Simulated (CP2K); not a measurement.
# C3H4FNO (SMILES CC1=NC(F)O1) at IPEA1-xTB, part 2 of 2

CP2K 2026.2. Earlier steps stand in the parts before.

## (3) The doublet cation

molecule.xyz reads:

```xyz
10

C     -0.543180    -1.538550     0.159720
C      0.005720    -0.184160     0.062350
N      1.132600     0.350030     0.381480
C      0.589920     1.567440    -0.196690
F      0.423780     2.598900     0.636080
O     -0.641870     0.895010    -0.483170
H      0.194740    -2.191380     0.615750
H     -0.804910    -1.898650    -0.834130
H     -1.451920    -1.519460     0.759900
H      1.095140     1.920810    -1.101280
```

run.inp reads:

```
&FORCE_EVAL
 METHOD Quickstep
 &DFT
  CHARGE 1
  MULTIPLICITY 2
  UKS T
  &QS
   METHOD XTB
   EPS_DEFAULT 1.0E-10
   &XTB
    GFN_TYPE TBLITE
    &TBLITE
     METHOD IPEA1
    &END TBLITE
    CHECK_ATOMIC_CHARGES F
   &END XTB
  &END QS
  ! isolated system
  &POISSON
   PERIODIC NONE
   POISSON_SOLVER ANALYTIC
  &END POISSON
  &SCF
   SCF_GUESS ATOMIC
   EPS_SCF 1.0E-07
   MAX_SCF 150
   ADDED_MOS 8
   &DIAGONALIZATION
    ALGORITHM STANDARD
   &END DIAGONALIZATION
   &MIXING
    METHOD DIRECT_P_MIXING
    ALPHA 0.4
   &END MIXING
   &SMEAR ON
    METHOD FERMI_DIRAC
    ELECTRONIC_TEMPERATURE [K] 300
   &END SMEAR
  &END SCF
  ! extra output
  &PRINT
   &MOMENTS
    PERIODIC F
    REFERENCE COM
    MAX_MOMENT 1
   &END MOMENTS
   &MO ON
    ENERGIES T
    OCCUPATION_NUMBERS T
    NDIGITS 6
    &EACH
     QS_SCF 0
    &END EACH
    ADD_LAST NUMERIC
   &END MO
   &HIRSHFELD OFF
   &END HIRSHFELD
  &END PRINT
 &END DFT
 ! atoms, cell and kinds
 &SUBSYS
  ! box in angstrom
  &CELL
   ABC 14.6 16.8 13.9
   PERIODIC NONE
  &END CELL
  &TOPOLOGY
   COORD_FILE_NAME molecule.xyz
   COORD_FILE_FORMAT XYZ
   &CENTER_COORDINATES
   &END CENTER_COORDINATES
  &END TOPOLOGY
 &END SUBSYS
 &PRINT
  &FORCES ON
  &END FORCES
 &END PRINT
&END FORCE_EVAL
&GLOBAL
 PROJECT run
 RUN_TYPE ENERGY_FORCE
 PRINT_LEVEL MEDIUM
&END GLOBAL
```

The run is started by

```console
$ OMP_NUM_THREADS=1 cp2k.psmp -i run.inp > run.out 2>&1
```

Log:

```text
CP2K| version string:                                       CP2K version 2026.2
 CP2K| Input file name                                                   run.inp

 GLOBAL| Basis set file name                                           BASIS_SET
 GLOBAL| Potential file name                                           POTENTIAL
 GLOBAL| Coordinate file name                                       molecule.xyz
 GLOBAL| Method name                                                        CP2K
 GLOBAL| Project name                                                        run
 GLOBAL| Run type                                                   ENERGY_FORCE
 GLOBAL| FFT library                                                       FFTW3
 GLOBAL| Diagonalization library                                       ScaLAPACK
 GLOBAL| Global print level                                               MEDIUM
 GLOBAL| Total number of message passing processes                             1
 GLOBAL| Number of threads for this process                                    1
 GLOBAL| CPU model name                                                  UNKNOWN

 CELL| Volume [angstrom^3]:                                          3409.392000
 CELL| Vector a [angstrom]:      14.600     0.000     0.000   |a| =    14.600000
 CELL| Vector b [angstrom]:       0.000    16.800     0.000   |b| =    16.800000
 CELL| Vector c [angstrom]:       0.000     0.000    13.900   |c| =    13.900000
 CELL| Angle (b,c), alpha [degree]:                                    90.000000
 CELL| Angle (a,c), beta  [degree]:                                    90.000000
 CELL| Angle (a,b), gamma [degree]:                                    90.000000
 CELL| Numerically orthorhombic:                                             YES
 CELL| Periodicity                                                          NONE

 GENERATE|  Preliminary Number of Bonds generated:                             0
 GENERATE|  Achieved consistency in connectivity generation.

                  #####   #####        #     #   #     #       #
                 #     # #     #      #    ##### #     #   # #####  ####
                 #     # #           #       #   ###   #       #   #    #
                 #     #  #####     #        #   #  #  #   #   #   ######
                 #   # #       #   #         #   #   # #   #   #   #
                 #    #  #     #  #          #   #  #  # # #   #    #   #
                  #### #  #####  #           #   ###   ##  #   #     ###

                                   IPEA1-xTB
                                 Version 0.0

 xTB| Parameter file                                             xTB1_parameters
 xTB| Basis expansion STO-NG                                                   6
 xTB| Basis expansion STO-NG for Hydrogen                                      4
 xTB| Repulsive pair potential accuracy                               0.1000E-09
 xTB| Repulsive enhancement factor                                      0.000000
 xTB| Halogen interaction potential                                            T
 xTB| Halogen interaction potential cutoff radius                         20.000
 xTB| Nonbonded interactions                                                   F
 xTB| vdW potential type:                                              DFTD3(BJ)
 xTB| D3 Dispersion: Parameter                                         dftd3.dat
 xTB| Huckel constants ks kp kd                        1.850     2.250     2.000
 xTB| Huckel constants ksp k2sh                                  2.080     2.850
 xTB| Mataga-Nishimoto exponent                                            2.000
 xTB| Repulsion potential exponent                                         1.500
 xTB| Coordination number scaling kcn(s) kcn(p) kc     0.006    -0.003    -0.005
 xTB| Electronegativity scaling                                           -0.007
 xTB| Halogen potential scaling kxr kx2                          1.300     0.440
 xTB| SCC mixer:                                                       AUTO
 xTB| tblite accuracy:                                                 1.000E+00
 xTB| tblite SCC mixer damping:                                            0.400
 xTB| tblite SCC mixer iterations:                                           250
 xTB| tblite SCC mixer memory:                                               250
 xTB| tblite SCC mixer solver:                                         GVD
 xTB| tblite SCC mixer omega0:                                         1.000E-02
 xTB| tblite SCC mixer min weight:                                     1.000E+00
 xTB| tblite SCC mixer max weight:                                     1.000E+05
 xTB| tblite SCC mixer weight factor:                                  1.000E-02

 ATOMIC KIND INFORMATION

  1. Atomic kind: C                                     Number of atoms:       3

     Orbital Basis Set                                                 C _STO-9G

       Number of orbital shell sets:                                           3
       Number of orbital shells:                                               3
       Number of primitive Cartesian functions:                               21
       Number of Cartesian basis functions:                                    5
       Number of spherical basis functions:                                    5
       Norm type:                                                              3

     AE Potential information for                                         Carbon
       Gaussian exponent of the core charge distribution:               3.373250
       Electronic configuration (s p d ...):                       2   2   0   0

[... 139 lines left out ...]
  Step     Update method      Time    Convergence         Total energy    Change
[... 36 lines left out ...]
  *** SCF run converged in    34 steps ***

  Core Hamiltonian energy:                                    -23.19150952602196
  Repulsive potential energy:                                   0.22447517383680
  Electrostatic energy:                                         0.13145798862147
  Self-consistent dispersion energy:                            0.00000000000000
  Non-self consistent dispersion energy:                       -0.00265499194101
  Correction for halogen bonding:                               0.00000000000000
  Electronic entropic energy:                                  -0.00066146127244
  Fermi energy:                                                -0.69000611740712

  Total energy:                                               -22.84525270889694
  Total energy (extrapolated to T->0):                        -22.84492197826071

 MULLIKEN POPULATION ANALYSIS

 # Atom  Element  Kind  Atomic population (alpha,beta)   Net charge  Spin moment
      1   C          1           2.027030     1.992769    -0.019799     0.034261
      2   C          1           1.852118     1.888072     0.259810    -0.035955
      4   C          1           1.858260     1.851493     0.290248     0.006767
[... 6 lines of this table left out ...]
     10   H          5           0.403845     0.401656     0.194499     0.002189
 # Total charge and spin        17.000000    16.000000     1.000000

 TB_DIPOLE| Dipole type                                             non-periodic
 TB_DIPOLE| Ref. Point [Bohr]      14.37891726      16.82560049      13.65639558
 TB_DIPOLE| Moment [a.u.]          -0.14437589      -1.58865518      -0.60227555
 TB_DIPOLE| Moment [Debye]         -0.36696688      -4.03795831      -1.53083160
 TB_DIPOLE| Derivative [a.u.]       0.00000000       0.00000000       0.00000000

 MO| ALPHA EIGENVALUES AND OCCUPATION NUMBERS
 MO|
 MO|  Index      Eigenvalue [a.u.]        Eigenvalue [eV]             Occupation
 MO|      1              -1.341374             -36.500642               1.000000
 MO|      2              -1.242397             -33.807340               1.000000
 MO|      3              -1.208755             -32.891909               1.000000
[... 34 lines of this table left out ...]
 MO|     38              40.733018            1108.401800               0.000000
 MO| Sum:                                                              17.000000
 MO| E(Fermi):           -0.690006 a.u.        -18.776021 eV

 MO| BETA EIGENVALUES AND OCCUPATION NUMBERS
 MO|
 MO|  Index      Eigenvalue [a.u.]        Eigenvalue [eV]             Occupation
 MO|      1              -1.330839             -36.213965               1.000000
 MO|      2              -1.238095             -33.690281               1.000000
 MO|      3              -1.189068             -32.356187               1.000000
[... 20 lines of this table left out ...]
 MO|     24               0.018109               0.492761               0.000000
 MO| Sum:                                                              16.000000
 MO| E(Fermi):           -0.690006 a.u.        -18.776021 eV

 ENERGY| Total FORCE_EVAL ( QS ) energy [hartree]            -22.845252708896936

 FORCES| Atomic forces [hartree/bohr]
 FORCES|   Atom     x               y               z               |f|
 FORCES|      1  5.33504869E-03  1.19546495E-02  1.22533602E-03   1.31483017E-02
 FORCES|      2 -4.26717005E-02 -4.37906428E-02 -2.45497660E-02   6.58876728E-02
 FORCES|      3 -3.33216288E-02  3.24305103E-02  6.01410776E-03   4.68853755E-02
[... 7 lines of this table left out ...]
 FORCES| Sum     2.51209643E-16 -5.63785130E-18 -2.29850861E-17
 FORCES| Total atomic force                                       2.52321986E-16

 MEMORY| Estimated peak process memory [MiB]                                 144

 -------------------------------------------------------------------------------
 ----                             MULTIGRID INFO                            ----
 -------------------------------------------------------------------------------
 total grid count     :          9120              cutoff [a.u.]            1.00

 -------------------------------------------------------------------------------
 -                                                                             -
 -                                T I M I N G                                  -
 -                                                                             -
 -------------------------------------------------------------------------------
 SUBROUTINE                       CALLS  ASD         SELF TIME        TOTAL TIME
                                MAXIMUM       AVERAGE  MAXIMUM  AVERAGE  MAXIMUM
 CP2K                                 1  1.0    0.003    0.003    0.129    0.129
 qs_forces                            1  2.0    0.000    0.000    0.116    0.116
 qs_energies                          1  3.0    0.000    0.000    0.110    0.110
 scf_env_do_scf                       1  4.0    0.000    0.000    0.104    0.104
 scf_env_do_scf_inner_loop           34  5.0    0.004    0.004    0.104    0.104
 qs_scf_new_mos                      34  6.0    0.000    0.000    0.089    0.089
 cp_dbcsr_plus_fm_fm_t               72  7.9    0.001    0.001    0.046    0.046
 calculate_dm_sparse                 70  7.0    0.000    0.000    0.045    0.045
 dbcsr_multiply_generic              72  8.9    0.002    0.002    0.034    0.034
 eigensolver                         69  7.0    0.003    0.003    0.018    0.018
 copy_dbcsr_to_fm                   136  7.5    0.001    0.001    0.017    0.017
 make_m2s                           144  9.9    0.001    0.001    0.017    0.017
 qs_diis_b_step                      33  7.0    0.000    0.000    0.016    0.016
 dbcsr_complete_redistribute        279  9.2    0.009    0.009    0.015    0.015
 cp_fm_syevd                         69  8.0    0.013    0.013    0.013    0.013
 -------------------------------------------------------------------------------

 -------------------------------------------------------------------------------
```

Wall time 0.38 s (1 thread of Arm Neoverse V1, shared host).

## (4) What came out

The summary covers parts 1 to 2.

At IPEA1-xTB:

```
                                                  quantity         value
                             singlet C3H4FNO: total energy  -23.41879 Eh
singlet C3H4FNO: dipole moment (from atomic charges alone)        2.62 D
                              singlet C3H4FNO: HOMO energy     -12.37 eV
                              singlet C3H4FNO: LUMO energy      -6.38 eV
                            singlet C3H4FNO: HOMO–LUMO gap       5.99 eV
                 singlet C3H4FNO: largest force on an atom    1.279 eV/Å
                              doublet cation: total energy  -22.84525 Eh
        doublet cation: HOMO energy (highest over α and β)     -18.83 eV
         doublet cation: LUMO energy (lowest over α and β)     -18.72 eV
                  doublet cation: largest force on an atom    4.049 eV/Å
        vertical ionisation energy (to the doublet cation)     15.607 eV
```

Removing an electron at fixed nuclei costs 15.61 eV (1506 kJ/mol). The largest force (singlet C3H4FNO) is 1.28 eV/Å: the shape isn't a stationary point for this species at this level. No empirical shift is applied, and without it xTB methods put this difference several eV too high. The dipole (singlet C3H4FNO) comes from point charges on the atoms alone, without atomic dipoles, so it is partial.
